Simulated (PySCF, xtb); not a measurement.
Bonds broken one at a time in the series C Br-OH. Isolated molecules, 0 K electronic values unless said otherwise. One relaxed conformer stands for each flexible species; it need not be the lowest. Strings in code marks are SMILES.

Quantity: homolytic bond dissociation enthalpy at 298 K (no spin–orbit term), in kJ/mol. Thermal and zero-point terms are GFN2-xTB rigid-rotor harmonic values (xtb).

Case: O–C bond of `OC(O)(O)O`, giving `O[C](O)O` and `[OH]`. Geometry of `OC(O)(O)O` (neutral, multiplicity 1, Å):

```xyz
9

O      0.4269    -1.0887    -0.7696
C      0.0002    -0.0003     0.0002
O     -1.3537     0.2041    -0.2907
O      0.0989    -0.1977     1.3824
O      0.8286     1.0812    -0.3215
H      1.4010    -1.0877    -0.7337
H     -1.4441     0.1220    -1.2578
H     -0.6326    -0.7927     1.6296
H      0.6747     1.7599     0.3611
```

What homolytic bond dissociation enthalpy at 298 K (no spin–orbit term) does B3LYP/3-21G // PBE-D3(BJ)/def2-TZVP (PySCF) give?

444.8 kJ/mol.
